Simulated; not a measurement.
Reaction (substitution at a C–C bond): `NCC(O)=S` + `PS` → `NCSP` + `OC=S`

Program: an electronic-structure code. Geometries: PBE0-D4/def2-TZVP. ΔE: electronic, gas phase. CCSD(T)/CBS adds triple-zeta CCSD(T) − MP2 to the extrapolated MP2 energy (def2 sets, frozen cores). This one scheme is used for every species. Each species was taken in one conformer, which may not be the lowest.

`NCC(O)=S`:

```xyz
10

N     1.571   -0.109   -0.059
C     0.312   -0.079   -0.762
C    -0.931    0.174    0.057
O    -0.840   -0.363    1.270
S    -2.251    0.964   -0.468
H     1.761    0.786    0.375
H     1.558   -0.802    0.678
H     0.157   -1.047   -1.256
H     0.342    0.664   -1.559
H    -1.679   -0.188    1.722
```

`PS`:

Cartesian coordinates in Å:
```
P 0.253 0.062 0.758
S -0.323 -0.394 -1.226
H -0.933 0.740 1.143
H 0.942 1.270 0.476
H 0.061 -1.678 -1.151
```

`NCSP`:

Cartesian coordinates in Å:
```
N -1.292 1.105 0.021
C -0.150 0.849 0.829
S 1.352 0.135 0.004
P 0.519 -1.694 -0.601
H -1.696 0.244 -0.328
H -1.066 1.693 -0.771
H -0.421 0.183 1.649
H 0.230 1.778 1.259
H 1.529 -2.570 -0.125
H 0.996 -1.723 -1.937
```

`OC=S`:

Z-matrix (Å, degrees):
```
C
O 1 1.332
S 1 1.605 2 123.8
H 1 1.094 2 113.9 3 180.0
H 2 0.965 1 110.0 3 -180.0
```

```json
{"species": "`NCC(O)=S`", "MP2/def2-TZVPP energy (Eh)": "-606.52671"}
{"species": "`PS`", "MP2/def2-TZVPP energy (Eh)": "-740.38266"}
{"species": "`NCSP`", "MP2/def2-TZVPP energy (Eh)": "-834.86348"}
{"species": "`OC=S`", "MP2/def2-TZVPP energy (Eh)": "-512.03144"}
```

Work out ΔE.

ΔE = (-834.86348) + (-512.03144) − (-606.52671) − (-740.38266) = 0.01445 Eh = +0.39 eV. CCSD(T)/CBS gives +0.40 eV.

Largest T1 diagnostic among the species: 0.018.

In def2-TZVPP, CCSD(T) changes the Hartree–Fock value by −0.12 eV (the triples alone add −0.03 eV) and MP2 changes it by −0.14 eV. From PBE to PBE0 (25 % exact exchange), in def2-TZVPP and without D4, ΔE moves by +0.08 eV.

Wall times of runs on species here (5 to 10 atoms): PBE0-D4/def2-TZVPP single point (4 runs), 1.1 to 4.5 s each on 2 to 4 threads; PBE0-D4/def2-TZVP vibrational analysis (3 runs), 20 s to 3.3 min each on 2 threads; PBE0-D4/def2-TZVP relaxation (4 runs), 6 to 56 s each on 2 to 4 threads; CCSD(T)/def2-TZVPP single point (4 runs), 4.2 s to 2.3 min each on 2 to 4 threads. They ran on various AMD EPYC, Arm Neoverse and Intel Xeon processors. The hosts were shared with other jobs. The program was a development build.
